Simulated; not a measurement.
Spin states of [AlF3]+, started from a rough parent molecule geometry. Each multiplicity (2, 4) was relaxed separately from this start (or a copy with other small noise):

```xyz
4

Al     0.0106     0.0086     0.0076
F     -1.4027    -0.8625     0.0170
F     -0.0018     1.5294    -0.6168
F      1.3939    -0.6756     0.5921
```

Charge 1. Energies are electronic, without zero-point terms. Only these multiplicities were tried. The multiplicity alone is fixed; the spatial state is the one that the search reached.

Question: What spin state does PBE0/def2-TZVP (unrestricted) prefer here?

Answer: Doublet < quartet. The doublet lies lowest; the quartet follows 119.8 kcal/mol above it.

```json
[
 {"state": "doublet", "ΔE (kcal/mol)": "0.0", "<S²>": "0.76", "point group": "C2v", "bonding": "same bonds, planar with angles of 74°, 143° and 143°", "Hessian": "minimum"},
 {"state": "quartet", "ΔE (kcal/mol)": "119.8", "<S²>": "3.76", "point group": "Cs", "bonding": "same bonds, pyramidal, angles summing to 228°", "Hessian": "minimum"}
]
```

- doublet: distances Al1–F2 1.700 Å, Al1–F3 1.700 Å, Al1–F4 1.587 Å; angles at Al1 74, 143, 143°.
- quartet: distances Al1–F2 1.817 Å, Al1–F3 1.833 Å, Al1–F4 1.817 Å; angles at Al1 66, 66, 97°.
